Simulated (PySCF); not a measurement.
**H2S (hydrogen sulfide): CCSD(T)/aug-cc-pVTZ**

What is the vertical singlet–triplet gap of H2S (hydrogen sulfide) at CCSD(T)/aug-cc-pVTZ? 

The results are computed with PySCF 2.14.0.

3 further runs of the same task are left out: 3 set aside as unsound or not needed. Runs told in other sessions of the task aren't counted.

**1. The molecule**

H2S: 3 atoms, total charge 0, spin state singlet. As SMILES, `S`. The shape is that of a PBE0-D4/def2-TZVP optimisation.

Bond lengths: S1–H2 1.341 Å, S1–H3 1.341 Å. Angles: H2–S1–H3 92.3°.

**2. The energy at CCSD(T)/aug-cc-pVTZ**

Contents of input.py:

```python
from pyscf import gto, cc

mol = gto.M(
    atom='S 0.495500 -0.280600 0.243900; H 0.097900 0.997700 0.162400; H -0.593400 -0.717100 -0.406300',
    basis='aug-cc-pvtz',
    verbose=4,
    max_memory=1860,
)

hf = mol.RHF()
hf.conv_tol = 1e-10
hf.kernel()
if not hf.converged:
    hf = hf.newton().run(hf.mo_coeff, hf.mo_occ)

mycc = cc.CCSD(hf, frozen=5)
mycc.kernel()
e_t = mycc.ccsd_t()
e_tot = mycc.e_tot + e_t
print(f'total energy: {e_tot:.8f} hartree')
```

Run with:

```console
$ OMP_NUM_THREADS=1 python input.py
```

Log:

```text
PySCF version 2.14.0

[INPUT] num. atoms = 3
[INPUT] num. electrons = 18
[INPUT] charge = 0
[INPUT] spin (= nelec alpha-beta = 2S) = 0
[INPUT] symmetry False subgroup None
[INPUT] Mole.unit = angstrom
[INPUT] Symbol           X                Y                Z      unit          X                Y                Z       unit  Magmom
[INPUT]  1 S      0.495500000000  -0.280600000000   0.243900000000 AA    0.936359294722  -0.530257150553   0.460904201781 Bohr   0.0
[INPUT]  2 H      0.097900000000   0.997700000000   0.162400000000 AA    0.185004187595   1.885379754479   0.306891522629 Bohr   0.0
[INPUT]  3 H     -0.593400000000  -0.717100000000  -0.406300000000 AA   -1.121363482317  -1.355122603926  -0.767795724411 Bohr   0.0

nuclear repulsion = 12.8990794850008
number of shells = 31
number of NR pGTOs = 125
number of NR cGTOs = 96
basis = aug-cc-pvtz
ecp = {}

******** <class 'pyscf.scf.hf.RHF'> ********
method = RHF
initial guess = minao
damping factor = 0
level_shift factor = 0
DIIS = <class 'pyscf.scf.diis.CDIIS'>
diis_start_cycle = 1
diis_space = 8
diis_damp = 0
SCF conv_tol = 1e-10
SCF conv_tol_grad = None
SCF max_cycles = 50
direct_scf = True
direct_scf_tol = 1e-13
Set gradient conv threshold to 1e-05
Initial guess from minao.
init E= -398.53970500631
  HOMO = -0.314338967105695  LUMO = 0.0228648181523017  gap/eV = 9.17578
cycle= 1 E= -398.695229446743  delta_E= -0.156  |g|= 0.198  |ddm|= 1.01
  HOMO = -0.378964752023403  LUMO = 0.0251342062459434  gap/eV = 10.99609
cycle= 2 E= -398.711776458322  delta_E= -0.0165  |g|= 0.0673  |ddm|= 0.198
  HOMO = -0.387721108030094  LUMO = 0.0285484609909092  gap/eV = 11.32727
cycle= 3 E= -398.713453483002  delta_E= -0.00168  |g|= 0.0202  |ddm|= 0.0587
  HOMO = -0.384531132355988  LUMO = 0.0288285096130192  gap/eV = 11.24809
cycle= 4 E= -398.713765869593  delta_E= -0.000312  |g|= 0.00531  |ddm|= 0.0219
  HOMO = -0.385551866049816  LUMO = 0.0287494346253121  gap/eV = 11.27371
cycle= 5 E= -398.713788040783  delta_E= -2.22e-05  |g|= 0.00113  |ddm|= 0.0071
  HOMO = -0.385382115755279  LUMO = 0.0287500658375004  gap/eV = 11.26911
cycle= 6 E= -398.713789068024  delta_E= -1.03e-06  |g|= 0.000269  |ddm|= 0.00182
  HOMO = -0.385461761569776  LUMO = 0.0287458878324651  gap/eV = 11.27116
cycle= 7 E= -398.71378913093  delta_E= -6.29e-08  |g|= 4.23e-05  |ddm|= 0.000593
  HOMO = -0.385456275054148  LUMO = 0.0287466490808583  gap/eV = 11.27104
cycle= 8 E= -398.713789132538  delta_E= -1.61e-09  |g|= 9.65e-06  |ddm|= 7.39e-05
  HOMO = -0.385458698065795  LUMO = 0.0287468004237192  gap/eV = 11.27111
cycle= 9 E= -398.71378913263  delta_E= -9.17e-11  |g|= 1.31e-06  |ddm|= 1.8e-05
  HOMO = -0.385458432050575  LUMO = 0.0287468137486657  gap/eV = 11.27110
Extra cycle  E= -398.713789132628  delta_E= 1.71e-12  |g|= 5.23e-07  |ddm|= 1.43e-06
converged SCF energy = -398.713789132628

******** <class 'pyscf.cc.ccsd.CCSD'> ********
CC2 = 0
CCSD nocc = 4, nmo = 91
frozen orbitals 5
max_cycle = 50
direct = 0
conv_tol = 1e-07
conv_tol_normt = 1e-05
diis_space = 6
diis_start_cycle = 0
diis_start_energy_diff = 1e+09
Init t2, MP2 energy = -398.908793008311  E_corr(MP2) -0.195003875682643
Init E_corr(CCSD) = -0.195003875682784
cycle = 1  E_corr(CCSD) = -0.21209766959198  dE = -0.0170937939  norm(t1,t2) = 0.0345724
cycle = 2  E_corr(CCSD) = -0.216687610241434  dE = -0.00458994065  norm(t1,t2) = 0.011303
cycle = 3  E_corr(CCSD) = -0.218423896275704  dE = -0.00173628603  norm(t1,t2) = 0.00458078
cycle = 4  E_corr(CCSD) = -0.218550360756846  dE = -0.000126464481  norm(t1,t2) = 0.000906974
cycle = 5  E_corr(CCSD) = -0.218491190678465  dE = 5.91700784e-05  norm(t1,t2) = 0.000312859
cycle = 6  E_corr(CCSD) = -0.21848891454888  dE = 2.27612959e-06  norm(t1,t2) = 7.31207e-05
cycle = 7  E_corr(CCSD) = -0.218490725983891  dE = -1.81143501e-06  norm(t1,t2) = 2.50282e-05
cycle = 8  E_corr(CCSD) = -0.218490560053939  dE = 1.65929951e-07  norm(t1,t2) = 6.56987e-06
cycle = 9  E_corr(CCSD) = -0.218490425722314  dE = 1.34331625e-07  norm(t1,t2) = 2.36063e-06
cycle = 10  E_corr(CCSD) = -0.218490412359137  dE = 1.33631775e-08  norm(t1,t2) = 6.50756e-07
CCSD converged
E(CCSD) = -398.9322795449874  E_corr = -0.2184904123591368
CCSD(T) correction = -0.00855261454036904
total energy: -398.94083216 hartree
```

Wall time 14 s (1 thread of Arm Neoverse V1, shared host); peak memory 0.49 GiB.

**3. The triplet, same level**

Contents of calc.py:

```python
from pyscf import gto, cc

system = gto.Mole()
system.atom = '''
S    0.495500  -0.280600   0.243900
H    0.097900   0.997700   0.162400
H   -0.593400  -0.717100  -0.406300
'''
system.spin = 2
system.basis = 'aug-cc-pvtz'
system.max_memory = 1860
system.verbose = 3
system.build()

mf = system.UHF()
mf.conv_tol = 1e-10
mf.kernel()
if not mf.converged:
    mf = mf.newton().run(mf.mo_coeff, mf.mo_occ)

mycc = cc.CCSD(mf, frozen=5)
mycc.kernel()
e_t = mycc.ccsd_t()
energy = mycc.e_tot + e_t
print('E(%s) = %.9f' % ('CCSD(T)', energy))
```

Run with:

```console
$ OMP_NUM_THREADS=1 python calc.py
```

Log:

```text
WARN: HOMO 0.0228648181523017 >= LUMO -0.314338967105695

WARN: HOMO -0.148065552698315 >= LUMO -0.216487135825775

converged SCF energy = -398.52125302633  <S^2> = 2.0150699  2S+1 = 3.0100298
E(UCCSD) = -398.7174377073446  E_corr = -0.1961846810145462
UCCSD(T) correction = -0.00783921461996712
E(CCSD(T)) = -398.725276922
```

Wall time 69 s (1 thread of Arm Neoverse V1, shared host); peak memory 3.2 GiB.

**4. Results**

Level: CCSD(T)/aug-cc-pVTZ, 5 core orbitals frozen.

| quantity | value |
| --- | --- |
| singlet: total energy | -398.94083 Eh |
| singlet: dipole moment (Hartree–Fock density) | 1.09 D |
| singlet: HOMO energy (Hartree–Fock orbitals) | -10.49 eV |
| singlet: LUMO energy (Hartree–Fock orbitals) | 0.78 eV |
| singlet: HOMO–LUMO gap (Hartree–Fock orbitals) | 11.27 eV |
| singlet: correlation energy (5 core orbitals frozen) | -227.0 mEh |
| singlet: (T) correction | -8.55 mEh |
| singlet: T1 diagnostic | 0.010 |
| triplet: total energy | -398.72528 Eh |
| triplet: dipole moment (Hartree–Fock density) | 1.82 D |
| triplet: HOMO energy (Hartree–Fock orbitals) (highest over α and β) | -4.10 eV |
| triplet: LUMO energy (Hartree–Fock orbitals) (lowest over α and β) | -2.32 eV |
| triplet: correlation energy (5 core orbitals frozen) | -204.0 mEh |
| triplet: (T) correction | -7.84 mEh |
| triplet: ⟨S²⟩ of the reference determinant | 2.015 |
| triplet: T1 diagnostic | 0.028 |
| vertical energy of the triplet above the singlet | 5.866 eV |

In words: At this shape the triplet lies 5.87 eV (566 kJ/mol) above the singlet. Mulliken charges (singlet) of the mean-field density run from -0.33 on S1 to +0.16 on H2; in a basis this large or diffuse they mean little. The triples (singlet) make up 3.8 % of the correlation energy. Mulliken charges (triplet) of the mean-field density run from -0.17 on H3 to +0.34 on S1; in a basis this large or diffuse they mean little. The triples (triplet) make up 3.8 % of the correlation energy.
